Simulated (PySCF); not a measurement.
# doublet [SF4]+ at 6 levels

Wanted: a comparison of 6 runs (UHF/STO-3G, UB3LYP/6-31G*, U-wB97X/6-311+G**, UB2PLYP/6-311+G**, UB3LYP/6-311+G**, USCS-MP2/6-311+G**) of doublet [SF4]+. Input form: a Python script.

Program for the calculation: PySCF 2.14.0.

1 further run of the same task is left out (set aside as unsound or not needed). Runs told in other sessions of the task aren't counted.

### Step 1. The structure to begin with

[SF4]+ has 5 atoms, charge +1, and is taken as a doublet. SMILES of the parent species: `FS(F)(F)F`. The shape is that of a PBE0-D4/def2-TZVP optimisation. That shape belongs to the parent species and isn't relaxed for this state.

Bond lengths: F1–S2 1.553 Å, S2–F3 1.649 Å, S2–F4 1.649 Å, S2–F5 1.553 Å. Angles: F1–S2–F3 87.6°, F1–S2–F4 87.6°, F1–S2–F5 101.3°, F3–S2–F4 172.5°, F3–S2–F5 87.6°, F4–S2–F5 87.6°.

### Step 2. The energy at UHF/STO-3G (run 1)

Contents of input.py:

```python
from pyscf import gto, scf

mol = gto.M(
    atom='''
F     -1.060514    -0.430858     2.216271
S      0.120942    -0.675388    -0.459203
F      2.903942    -0.873053     0.928611
F     -2.721395    -0.146076    -1.621763
F      0.757024     2.125186    -1.064105
''',
    max_memory=1860,
    charge=1,
    spin=1,
    verbose=4,
    unit='bohr',
    basis='sto-3g',
)

myscf = scf.UHF(mol)
myscf.conv_tol = 1e-10
myscf.kernel()
if not myscf.converged:
    myscf = myscf.newton().run(myscf.mo_coeff, myscf.mo_occ)

energy = myscf.e_tot
print('Final energy', energy)
```

Started as:

```
$ OMP_NUM_THREADS=1 python input.py
```

What it wrote:

```text
PySCF version 2.14.0

[INPUT] num. atoms = 5
[INPUT] num. electrons = 51
[INPUT] charge = 1
[INPUT] spin (= nelec alpha-beta = 2S) = 1
[INPUT] symmetry False subgroup None
[INPUT] Mole.unit = bohr
[INPUT] Symbol           X                Y                Z      unit          X                Y                Z       unit  Magmom
[INPUT]  1 F     -0.561199840662  -0.228000234743   1.172800106423 AA   -1.060514000000  -0.430858000000   2.216271000000 Bohr   0.0
[INPUT]  2 S      0.063999750243  -0.357399938129  -0.242999762786 AA    0.120942000000  -0.675388000000  -0.459203000000 Bohr   0.0
[INPUT]  3 F      1.536699928233  -0.461999751525   0.491399779010 AA    2.903942000000  -0.873053000000   0.928611000000 Bohr   0.0
[INPUT]  4 F     -1.440100215912  -0.077300090262  -0.858200021113 AA   -2.721395000000  -0.146076000000  -1.621763000000 Bohr   0.0
[INPUT]  5 F      0.400599848920   1.124600000166  -0.563100116026 AA    0.757024000000   2.125186000000  -1.064105000000 Bohr   0.0

[... 92 lines left out ...]
converged SCF energy = -784.808578670712  <S^2> = 0.89567616  2S+1 = 2.1407253
Final energy -784.8085786707115
```

Run time: 0.62 s. Hardware: 1 thread of Arm Neoverse V2, shared host; peak memory 0.1 GiB.

### Step 3. The energy at UB3LYP/6-31G(d) (spherical functions) (run 2)

Contents of input.py:

```python
from pyscf import gto, dft

system = gto.M(
    atom='''
F     -1.060514    -0.430858     2.216271
S      0.120942    -0.675388    -0.459203
F      2.903942    -0.873053     0.928611
F     -2.721395    -0.146076    -1.621763
F      0.757024     2.125186    -1.064105
''',
    basis='6-31g*',
    charge=1,
    max_memory=1860,
    verbose=3,
    unit='bohr',
    spin=1,
)

calc0 = dft.UKS(system)
calc0.xc = 'b3lyp'
calc0.conv_tol = 1e-10
calc0.grids.level = 5
calc0.kernel()
if not calc0.converged:
    calc0 = calc0.newton().run(calc0.mo_coeff, calc0.mo_occ)

energy = calc0.e_tot
print(f'total energy: {energy:.8f} hartree')
```

Started as:

```
$ OMP_NUM_THREADS=1 python input.py
```

What it wrote:

```text
WARN: HOMO -0.336904396225823 >= LUMO -0.336904396225821

converged SCF energy = -797.001076592688  <S^2> = 0.75806862  2S+1 = 2.0080524
total energy: -797.00107659 hartree
```

It took 27 s on 1 thread of Arm Neoverse V2, shared host; peak memory 0.4 GiB.

Runs 3 to 5 aren't shown in full; the table further down has their settings and results.

### Step 4. The energy at USCS-MP2/6-311+G(d,p) (run 6)

Contents of geometry.xyz:

```xyz
5
F4S
F     -0.561200    -0.228000     1.172800
S      0.064000    -0.357400    -0.243000
F      1.536700    -0.462000     0.491400
F     -1.440100    -0.077300    -0.858200
F      0.400600     1.124600    -0.563100
```

Contents of job.py:

```python
from pyscf import gto, scf, mp

mol = gto.M(
    atom='geometry.xyz',
    basis='6-311+g**',
    spin=1,
    verbose=3,
    max_memory=1860,
    charge=1,
)

hf = scf.UHF(mol)
hf.conv_tol = 1e-10
hf.kernel()
if not hf.converged:
    hf = hf.newton().run(hf.mo_coeff, hf.mo_occ)

pt = mp.MP2(hf, frozen=9).run()
energy = hf.e_tot + 1.2 * pt.e_corr_os + pt.e_corr_ss / 3
print(f'total energy: {energy:.8f} hartree')
```

Started as:

```
$ OMP_NUM_THREADS=1 python job.py
```

What it wrote:

```text
converged SCF energy = -794.805872273215  <S^2> = 0.84063744  2S+1 = 2.0886718
E(UMP2) = -795.769477308606  E_corr = -0.963605035391846
E(SCS-UMP2) = -795.731205111991  E_corr = -0.925332838775995
total energy: -795.73120511 hartree
```

Run time: 8.7 s. Hardware: 1 thread of Arm Neoverse V2, shared host; peak memory 0.43 GiB.

### Step 5. Overview of the runs

```
run                                level  integration grid  frozen core orbitals  energy (Eh)  HOMO energy (eV)  LUMO energy (eV)   ⟨S²⟩  wall time
  1                           UHF/STO-3G                 –                     –  -784.808579            -19.83             -4.01  0.896     0.62 s
  2  UB3LYP/6-31G* (spherical functions)                 5                     –  -797.001077            -18.80            -15.34  0.758       27 s
  3                    U-wB97X/6-311+G**                 5                     –  -797.027220            -22.06            -13.43  0.763       73 s
  4                    UB2PLYP/6-311+G**                 5                     9  -796.720396            -21.54            -13.97  0.781       57 s
  5                     UB3LYP/6-311+G**                 5                     –  -797.139404            -19.35            -15.90  0.759       49 s
  6                   USCS-MP2/6-311+G**                 –                     9  -795.731205            -24.57            -10.65  0.841      8.7 s
```

### Step 6. Summary of results

| quantity | value |
| --- | --- |
| run 6: total energy | -795.73121 Eh |
| run 6: HOMO energy (Hartree–Fock orbitals) (highest over α and β) | -24.57 eV |
| run 6: LUMO energy (Hartree–Fock orbitals) (lowest over α and β) | -10.65 eV |
| run 6: correlation energy (9 core orbitals frozen) | -925.3 mEh |
| run 6: ⟨S²⟩ of the reference determinant | 0.841 |

**Reading.** Totals of different functionals can't be ranked against each other. In run 1 the basis is minimal, so the values are rough. Spin contamination of the reference: run 1 ⟨S²⟩ = 0.90. All runs together took 3.6 min, the longest 73 s.
